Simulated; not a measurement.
A made-up structure of C3H5N, singlet:

```
9
angstrom
C -0.3201 1.5392 -1.0291
C 0.2658 -1.1354 1.3445
C 0.3891 -0.7471 0.0066
N 0.0114 0.3916 -0.5121
H 0.3464 2.3982 -0.9895
H -1.2770 1.6890 -1.5242
H 0.9140 -1.4600 -0.6242
H 0.0351 -2.1633 1.4621
H -0.4080 -0.5328 1.8980
```

It is relaxed with PBE-D4/def2-SVP and then PBE0-D4/def2-TZVP. Atoms count as bonded within 1.22 times the sum of their covalent radii (H–H: 0.88 Å). The end point is not checked to be a true minimum.

**Question.** Does its bonding change? (A judgement: the text doesn't fix the answer.)

**Answer.** The calculation gives: No: no bond forms or breaks.

Where it ends: The first stage lowers the energy by 1.21 eV in 13 steps. It ends as C₃H₅N (C=CN=C):
| atom | x (Å) | y (Å) | z (Å) |
| --- | --- | --- | --- |
| C1 | -0.3370 | 1.2908 | -0.8593 |
| C2 | 0.1410 | -0.8560 | 1.1184 |
| C3 | 0.2305 | -0.8346 | -0.2088 |
| N4 | -0.4502 | 0.0480 | -1.0415 |
| H5 | 0.3309 | 1.7205 | -0.1028 |
| H6 | -0.9184 | 1.9737 | -1.4768 |
| H7 | 0.7933 | -1.5958 | -0.7430 |
| H8 | 0.6474 | -1.6204 | 1.6930 |
| H9 | -0.4810 | -0.1469 | 1.6529 |

For scale, one of the runs: PBE0-D4/def2-TZVP relaxation, 154 basis functions, launched by `dft run in.yaml --threads 2 --pin off --events-out ev --progress --plain --max-ram 4352MiB`. The run took about 24 s on 2 CPU threads of an Arm Neoverse V2 (shared host).
